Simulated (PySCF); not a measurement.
Molfile (atoms numbered from 1):
```
C4H11P
     RDKit          3D

 16 15  0  0  0  0  0  0  0  0999 V2000
    2.6083    0.2418   -0.4354 C   0  0  0  0  0  0  0  0  0  0  0  0
    1.2640   -0.4698   -0.3830 C   0  0  0  0  0  0  0  0  0  0  0  0
    0.0375    0.4096    0.7084 P   0  0  0  0  0  0  0  0  0  0  0  0
   -1.5225   -0.4973    0.2465 C   0  0  0  0  0  0  0  0  0  0  0  0
   -2.7709    0.1780    0.7958 C   0  0  0  0  0  0  0  0  0  0  0  0
    3.0313    0.3761    0.5724 H   0  0  0  0  0  0  0  0  0  0  0  0
    3.3379   -0.3268   -1.0322 H   0  0  0  0  0  0  0  0  0  0  0  0
    2.5163    1.2411   -0.8901 H   0  0  0  0  0  0  0  0  0  0  0  0
    0.8500   -0.6034   -1.3961 H   0  0  0  0  0  0  0  0  0  0  0  0
    1.3875   -1.4802    0.0433 H   0  0  0  0  0  0  0  0  0  0  0  0
   -0.1657    1.5435   -0.1430 H   0  0  0  0  0  0  0  0  0  0  0  0
   -1.4252   -1.5128    0.6674 H   0  0  0  0  0  0  0  0  0  0  0  0
   -1.5883   -0.6145   -0.8481 H   0  0  0  0  0  0  0  0  0  0  0  0
   -2.7231    0.2808    1.8912 H   0  0  0  0  0  0  0  0  0  0  0  0
   -2.8994    1.1880    0.3752 H   0  0  0  0  0  0  0  0  0  0  0  0
   -3.6764   -0.3989    0.5523 H   0  0  0  0  0  0  0  0  0  0  0  0
  1  2  1  0
  2  3  1  0
  3  4  1  0
  4  5  1  0
  1  6  1  0
  1  7  1  0
  1  8  1  0
  2  9  1  0
  2 10  1  0
  3 11  1  0
  4 12  1  0
  4 13  1  0
  5 14  1  0
  5 15  1  0
  5 16  1  0
M  END
```

Geometry: PBE0-D3(BJ)/def2-SVP; GIAO absolute shieldings from PySCF 2.14, gas phase, non-relativistic, averaged over equivalent atoms.

At BLYP/pcSseg-1 (147 basis functions, 18 s wall time on 1 thread of an Arm Neoverse V1, shared host):
```csv
atoms,σ (ppm)
C2/C4,150.2
C1/C5,160.6
P3,335.7
H11,28.47
H9/H10/H12/H13,29.80
H6/H7/H8/H14/H15/H16,30.16
```

Problem. What do these become at B3LYP/pcSseg-1?

Solution. 
```tsv
atoms	σ at B3LYP/pcSseg-1	change
C2/C4	156.4	+6.2
C1/C5	165.2	+4.6
P3	356.2	+20.5
H11	28.52	+0.05
H9/H10/H12/H13	29.92	+0.12
H6/H7/H8/H14/H15/H16	30.21	+0.05
```

The largest change is at P3 (phosphorus bonded to 2 C, H). Cost: 147 basis functions, 12 s wall time on 1 thread of an Arm Neoverse V1, shared host.
